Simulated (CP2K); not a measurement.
# GFN1-xTB run of C2H2F4 (norflurane)

What is the vertical singlet–triplet gap of C2H2F4 (norflurane) at GFN1-xTB? 

Program for the calculation: CP2K 2026.2.

7 further runs of the same task are left out: 5 that didn't finish, 2 set aside as unsound or not needed.

**1. The structure to begin with**

The species is C2H2F4 (8 atoms), meant as a singlet with charge 0. SMILES: `FCC(F)(F)F`. The shape is that of a PBE0-D4/def2-TZVP optimisation.

Bond lengths: F1–C2 1.364 Å, C2–C3 1.514 Å, C3–F4 1.332 Å, C3–F5 1.339 Å, C3–F6 1.332 Å, C2–H7 1.092 Å, C2–H8 1.092 Å. Some angles: F1–C2–C3 109.8°, C2–C3–F4 111.9°, C2–C3–F5 108.9°, C2–C3–F6 111.9°, F4–C3–F5 108.1°, F4–C3–F6 107.9°, F5–C3–F6 108.1°, F1–C2–H7 109.7°, F1–C2–H8 109.7°, C3–C2–H7 108.6°.

**2. The energy at GFN1-xTB**

molecule.xyz

```xyz
8

F     -0.224600    -1.506500     0.915200
C     -0.211200    -0.737800    -0.211700
C      0.211200     0.674300     0.135500
F      1.434400     0.711300     0.662400
F      0.217100     1.411800    -0.982100
F     -0.624600     1.243600     1.002900
H      0.502000    -1.148600    -0.930100
H     -1.212300    -0.705100    -0.647900
```

calc.inp

```
&GLOBAL
   PROJECT_NAME calc
   RUN_TYPE ENERGY
   PRINT_LEVEL MEDIUM
&END GLOBAL

&FORCE_EVAL
   METHOD QUICKSTEP
   &DFT
      # Quickstep
      &QS
         METHOD XTB
         EPS_DEFAULT 1.0E-10
         &XTB
            GFN_TYPE 1
            CHECK_ATOMIC_CHARGES F
         &END XTB
      &END QS
      # no periodic images
      &POISSON
         PERIODIC NONE
         POISSON_SOLVER ANALYTIC
      &END POISSON
      &SCF
         SCF_GUESS ATOMIC
         EPS_SCF 1.0E-07
         MAX_SCF 150
         ADDED_MOS 2
         &DIAGONALIZATION
            ALGORITHM STANDARD
         &END DIAGONALIZATION
         &MIXING
            METHOD BROYDEN_MIXING
            ALPHA 0.4
            NBUFFER 8
         &END MIXING
      &END SCF
      &PRINT
         &MOMENTS
            PERIODIC F
            REFERENCE COM
            MAX_MOMENT 1
         &END MOMENTS
         &MO ON
            ENERGIES T
            OCCUPATION_NUMBERS T
            NDIGITS 6
            &EACH
               QS_SCF 0
            &END EACH
            ADD_LAST NUMERIC
         &END MO
         &HIRSHFELD OFF
         &END HIRSHFELD
      &END PRINT
   &END DFT
   &SUBSYS
      &CELL
         ABC 18.6 18.9 18
         PERIODIC NONE
      &END CELL
      &TOPOLOGY
         COORD_FILE_NAME molecule.xyz
         COORD_FILE_FORMAT XYZ
         &CENTER_COORDINATES
         &END CENTER_COORDINATES
      &END TOPOLOGY
   &END SUBSYS
&END FORCE_EVAL
```

Launch:

```
$ OMP_NUM_THREADS=1 cp2k.psmp -i calc.inp > calc.out 2>&1
```

Standard output, cut to the lines that bear on the results:

```text
CP2K| version string:                                       CP2K version 2026.2
[...]
 GLOBAL| Method name                                                        CP2K
[...]
 GLOBAL| Run type                                                         ENERGY
[...]
                             - Atoms:                                          8
[...]
                             - Spherical basis functions:                     28
[...]
 Number of electrons:                                                         38
[...]
     1 NoMix/Diag. 0.40E+00    0.0     1.11553389       -25.5674976325 -2.56E+01
[...]
    48 Broy./Diag. 0.40E+00    0.0     0.00000010       -25.8826846788 -5.64E-08
  *** SCF run converged in    48 steps ***
[...]
 TB_DIPOLE| Moment [Debye]         -0.66076576      -1.22300850      -2.09045890
 TB_DIPOLE| Derivative [a.u.]       0.00000000       0.00000000       0.00000000
[...]
 ENERGY| Total FORCE_EVAL ( QS ) energy [hartree]            -25.882684678753183
[...]
```

Wall time 0.38 s (1 thread of Arm Neoverse V1, shared host).

**3. The triplet at the same level**

molecule.xyz is that of step 2.

gas.inp

```
&GLOBAL
 PROJECT_NAME gas
 RUN_TYPE ENERGY
 PRINT_LEVEL MEDIUM
&END GLOBAL

&FORCE_EVAL
 METHOD QUICKSTEP
 &DFT
  CHARGE 0
  MULTIPLICITY 3
  LSD T
  ! Quickstep
  &QS
   METHOD XTB
   EPS_DEFAULT 1.0E-10
   &XTB
    GFN_TYPE 1
    CHECK_ATOMIC_CHARGES F
   &END XTB
  &END QS
  &POISSON
   PERIODIC NONE
   POISSON_SOLVER ANALYTIC
  &END POISSON
  &SCF
   SCF_GUESS ATOMIC
   EPS_SCF 1.0E-07
   MAX_SCF 40
   &OT ON
    MINIMIZER CG
    PRECONDITIONER FULL_SINGLE_INVERSE
   &END OT
   &OUTER_SCF
    EPS_SCF 1.0E-07
    MAX_SCF 10
   &END OUTER_SCF
  &END SCF
  ! extra output
  &PRINT
   &MOMENTS
    PERIODIC F
    REFERENCE COM
    MAX_MOMENT 1
   &END MOMENTS
   &MO_CUBES
    NLUMO 3
    NHOMO -1
    WRITE_CUBE F
   &END MO_CUBES
   &HIRSHFELD OFF
   &END HIRSHFELD
  &END PRINT
 &END DFT
 &SUBSYS
  &CELL
   ABC [angstrom] 18.6 18.9 18
   PERIODIC NONE
  &END CELL
  &TOPOLOGY
   COORD_FILE_NAME molecule.xyz
   COORD_FILE_FORMAT XYZ
   &CENTER_COORDINATES
   &END CENTER_COORDINATES
  &END TOPOLOGY
 &END SUBSYS
&END FORCE_EVAL
```

Launch:

```
$ OMP_NUM_THREADS=1 cp2k.psmp gas.inp > gas.out
```

Standard output, cut to the lines that bear on the results:

```text
CP2K| version string:                                       CP2K version 2026.2
[...]
 GLOBAL| Method name                                                        CP2K
[...]
 GLOBAL| Run type                                                         ENERGY
[...]
                             - Atoms:                                          8
[...]
                             - Spherical basis functions:                     28
[...]
 Number of electrons:                                                         20
[...]
     1 OT CG       0.80E-01    0.0     0.13893895       -24.9925695022 -2.50E+01
[...]
    26 OT CG       0.14E+00    0.0     0.00000009       -25.4888701182 -1.26E-12
  *** SCF run converged in    26 steps ***
[...]
 TB_DIPOLE| Moment [Debye]         -0.08098768      -0.04797656      -0.22703550
 TB_DIPOLE| Derivative [a.u.]       0.00000000       0.00000000       0.00000000
[...]
 ENERGY| Total FORCE_EVAL ( QS ) energy [hartree]            -25.488870118243398
[...]
```

It took 2.3 s on 1 thread of Arm Neoverse V1, shared host.

**4. What came out**

At GFN1-xTB:

| quantity | value |
| --- | --- |
| singlet: total energy | -25.88268 Eh |
| singlet: dipole moment (from atomic charges alone) | 2.51 D |
| singlet: HOMO energy | -14.22 eV |
| singlet: LUMO energy | -4.48 eV |
| singlet: HOMO–LUMO gap | 9.74 eV |
| singlet: dispersion energy | -4.38 kJ/mol |
| triplet: total energy | -25.48887 Eh |
| triplet: dipole moment (from atomic charges alone) | 0.25 D |
| triplet: HOMO energy (highest over α and β) | -3.59 eV |
| triplet: dispersion energy | -4.38 kJ/mol |
| vertical energy of the triplet above the singlet | 10.716 eV |

In words: The method runs without spin polarisation, so open shells lack the exchange term that lowers high spin: such gaps come out too high and can have the wrong sign. At this shape the triplet lies 10.72 eV (1034 kJ/mol) above the singlet. The dipole (singlet) comes from point charges on the atoms alone, without atomic dipoles, so it is partial. The dipole (triplet) comes from point charges on the atoms alone, without atomic dipoles, so it is partial.
